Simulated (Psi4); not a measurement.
Psi4 was given this input:
```
memory 2 GB

molecule {
1 5
  O     0.41974200    1.33598813    0.18594172
  C    -0.05433820    0.28311540    0.03863750
  N     1.00959146   -0.91424379   -0.16218644
  C    -1.41945678   -0.23474152    0.00307779
  H     0.77324402   -1.74122776    0.39821567
  H    -2.11338732    0.59558687   -0.12576523
  H    -1.57243450   -0.96617115   -0.78766538
  H    -1.65640409   -0.71484187    0.95515845
  H     1.93981953   -0.56467732    0.10965851
  H     1.04685615   -1.18711072   -1.15212253
}

set basis 3-21g
set reference uks

energy('b3lyp')
print_variables()
```

Task: What does this run give for the <S^2>, number of basis functions, total energy, nuclear repulsion energy?

Result: 
```json
{
  "<S^2>": "6.006",
  "number_of_basis_functions": "48",
  "total_energy": "-207.8178 Eh",
  "nuclear_repulsion_energy": "128.0289 Eh"
}
```

The input sets a quintet, which is an excited spin state: this cation, N-protonated acetamide, has a closed-shell singlet ground state. The SCF solution isn't shown to be the lowest quintet either.
